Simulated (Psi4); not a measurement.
# AlH3S (SMILES [AlH2][SH]): UBCCD/def2-SVP

What is the vertical electron affinity of AlH3S at UBCCD/def2-SVP? 

The calculation is run with Psi4 1.11.

2 further runs of the same task are left out: 1 that didn't finish, 1 set aside as unsound or not needed.

## (1) The system as given

AlH3S: 5 atoms, total charge 0, spin state singlet. As SMILES, `[AlH2][SH]`. The coordinates come from a PBE0-D4/def2-TZVP relaxation.

Bond lengths: Al1–S2 2.181 Å, Al1–H3 1.579 Å, Al1–H4 1.581 Å, S2–H5 1.344 Å. Angles: Al1–S2–H5 93.7°, S2–Al1–H3 116.5°, S2–Al1–H4 118.9°, H3–Al1–H4 124.6°.

## (2) The energy at UBCCD/def2-SVP

File alh3s.in:

```
memory 1.6 GB

molecule {
  Al
  S 1 2.181183
  H 1 1.578613 2 116.54448
  H 1 1.58061 3 124.59871 2 179.99456
  H 2 1.344008 1 93.71841 3 179.9973
  symmetry c1
}

set reference uhf
set freeze_core true
set scf_type pk

energy_value, wavefunction = energy("bccd/def2-SVP", return_wfn=True)
```

Run with:

```
$ psi4 alh3s.in alh3s.out -n 1
```

alh3s.out:

```text
[...]
  Running in c1 symmetry.
[...]
  Nuclear repulsion =   73.814897903616156
[...]
  Multiplicity = 1
[...]
  Nalpha       = 16
  Nbeta        = 16
[...]
    Number of basis functions: 51
[...]
   @UHF iter   1:  -640.99682408633498   -5.89962e-01   3.58555e-03 DIIS/ADIIS
[...]
   @UHF iter  10:  -641.02460648135309   -1.71667e-11   8.19013e-09 DIIS
[...]
   @S^2 Observed:                2.486899575E-14
[...]
    Orbital Energies [Eh]
    ---------------------
    Alpha Occupied:
       1A    -91.908478     2A    -58.470577     3A     -8.945087
       4A     -6.632762     5A     -6.631560     6A     -6.630198
       7A     -4.907014     8A     -3.225507     9A     -3.223434
      10A     -3.222240    11A     -0.950936    12A     -0.574660
      13A     -0.529089    14A     -0.441672    15A     -0.422721
      16A     -0.383971
    Alpha Virtual:
      17A      0.052588    18A      0.125825    19A      0.142046
      20A      0.176840    21A      0.209631    22A      0.236732
      23A      0.421655    24A      0.438495    25A      0.456456
[...]
  @UHF Final Energy:  -641.02460648135309
   => Energetics <=
    Nuclear Repulsion Energy =             73.8148979036161563
    One-Electron Energy =               -1035.4791964043554344
    Two-Electron Energy =                 320.6396920193861888
    Total Energy =                       -641.0246064813530893
  UHF NO Occupations:
  HONO-2 :   14  A 2.0000000
  HONO-1 :   15  A 2.0000000
[...]
 Multipole Moments:
 ------------------------------------------------------------------------------------
     Multipole            Electronic (a.u.)      Nuclear  (a.u.)        Total (a.u.)
 ------------------------------------------------------------------------------------
 L = 1.  Multiply by 2.5417464519 to convert [e a0] to [Debye]
 Dipole X            :          0.0002372           -0.0001693            0.0000680
 Dipole Y            :          0.8123958           -1.1903724           -0.3779766
 Dipole Z            :          1.0270061           -1.3679883           -0.3409822
 Magnitude           :                                                    0.5090532
[...]
      * MP2 total energy                      = -641.224474145243676
[...]
      * CCSD total energy                     = -641.257826683451754
[...]
      * MP2 total energy                      = -641.227733694403241
[...]
      * CCSD total energy                     = -641.257596201590900
[...]
      * MP2 total energy                      = -641.227731951973283
[...]
      * CCSD total energy                     = -641.257596383643431
[...]
```

Run time: 24 s. Hardware: 1 thread of AMD EPYC 7R43 (Zen 3), shared host; peak memory 0.23 GiB.

## (3) The doublet anion, same level

File run_ase.py:

```python
import numpy as np
from ase.calculators.psi4 import Psi4
from ase import Atoms

mol = Atoms(['Al', 'S', 'H', 'H', 'H'], positions=[
    [-0.616100, -0.064200, -0.181700],
    [1.129100, -0.343100, 1.096600],
    [-1.981700, -0.650100, 0.351100],
    [-0.441100, 0.696000, -1.556400],
    [1.959700, 0.287800, 0.249000],
])
calc = Psi4(atoms=mol, method='bccd', basis='def2-SVP', memory='1600MB', num_threads=1, charge=-1, multiplicity=2, label='calc', reference='uhf')
calc.psi4.set_options({'freeze_core': True, 'scf_type': 'pk'})
mol.calc = calc

print(f'energy: {mol.get_potential_energy():.6f} eV')
```

Run with:

```
$ python run_ase.py
```

calc.dat:

```text
[...]
  Running in c1 symmetry.
[...]
  Nuclear repulsion =   73.814899731463512
[...]
  Multiplicity = 2
[...]
  Nalpha       = 17
  Nbeta        = 16
[...]
    Number of basis functions: 51
[...]
   @UHF iter   1:  -640.94252485733057   -5.35663e-01   4.30742e-03 DIIS/ADIIS
[...]
   @UHF iter  14:  -640.98626526476392   -2.04636e-12   4.06295e-09 DIIS
[...]
   @S^2 Observed:                7.663197701E-01
[...]
    Orbital Energies [Eh]
    ---------------------
    Alpha Occupied:
       1A    -91.701395     2A    -58.217568     3A     -8.738644
       4A     -6.426798     5A     -6.425005     6A     -6.424963
       7A     -4.656168     8A     -2.978615     9A     -2.973197
      10A     -2.972075    11A     -0.752521    12A     -0.371947
      13A     -0.329990    14A     -0.222626    15A     -0.213185
      16A     -0.202027    17A      0.023498
    Alpha Virtual:
      18A      0.291370    19A      0.320617    20A      0.364756
      21A      0.395687    22A      0.428323    23A      0.627703
      24A      0.641604    25A      0.654678    26A      0.766013
[...]
  @UHF Final Energy:  -640.98626526476392
   => Energetics <=
    Nuclear Repulsion Energy =             73.8148997314635125
    One-Electron Energy =               -1042.4775330940058211
    Two-Electron Energy =                 327.6763680977783793
    Total Energy =                       -640.9862652647639152
  UHF NO Occupations:
  HONO-2 :   15  A 1.9989549
  HONO-1 :   16  A 1.9933454
[...]
 Multipole Moments:
 ------------------------------------------------------------------------------------
     Multipole            Electronic (a.u.)      Nuclear  (a.u.)        Total (a.u.)
 ------------------------------------------------------------------------------------
 L = 1.  Multiply by 2.5417464519 to convert [e a0] to [Debye]
 Dipole X            :          1.7699843           -0.4192212            1.3507631
 Dipole Y            :         -0.7716346            0.7446734           -0.0269611
 Dipole Z            :          2.2280834           -1.5994045            0.6286789
 Magnitude           :                                                    1.4901426
[...]
      * MP2 total energy                      = -641.192489885423470
[...]
      * CCSD total energy                     = -641.227731768266040
[...]
      * MP2 total energy                      = -641.195575530518795
[...]
      * CCSD total energy                     = -641.227526873684383
[...]
      * MP2 total energy                      = -641.195592810760104
[...]
      * CCSD total energy                     = -641.227524551578199
[...]
```

On the terminal:

```text
energy: -17448.689700 eV
```

It took 23 s on 1 thread of AMD EPYC 7R43 (Zen 3), shared host; peak memory 0.24 GiB.

## (4) Summary of results

At UBCCD/def2-SVP, 10 core orbitals frozen:

| quantity | value |
| --- | --- |
| singlet AlH3S: total energy | -641.25760 Eh |
| singlet AlH3S: HOMO energy (Hartree–Fock orbitals) | -10.45 eV |
| singlet AlH3S: LUMO energy (Hartree–Fock orbitals) | 1.43 eV |
| singlet AlH3S: HOMO–LUMO gap (Hartree–Fock orbitals) | 11.88 eV |
| singlet AlH3S: correlation energy (10 core orbitals frozen) | -233.0 mEh |
| doublet anion: total energy | -641.22752 Eh |
| doublet anion: HOMO energy (Hartree–Fock orbitals) (highest over α and β) | 0.64 eV |
| doublet anion: LUMO energy (Hartree–Fock orbitals) (lowest over α and β) | 7.93 eV |
| doublet anion: correlation energy (10 core orbitals frozen) | -241.3 mEh |
| doublet anion: ⟨S²⟩ of the reference determinant | 0.766 |
| vertical electron affinity (to the doublet anion) | -0.818 eV |

The anion lies 0.82 eV (79.0 kJ/mol) above the neutral: the electron isn't bound at this level, and such a value depends on the basis. Without diffuse functions anions come out too high. The HOMO (doublet anion) lies at positive energy, 0.64 eV: the electron is unbound at this level or held by a compact basis; values depend on the basis.
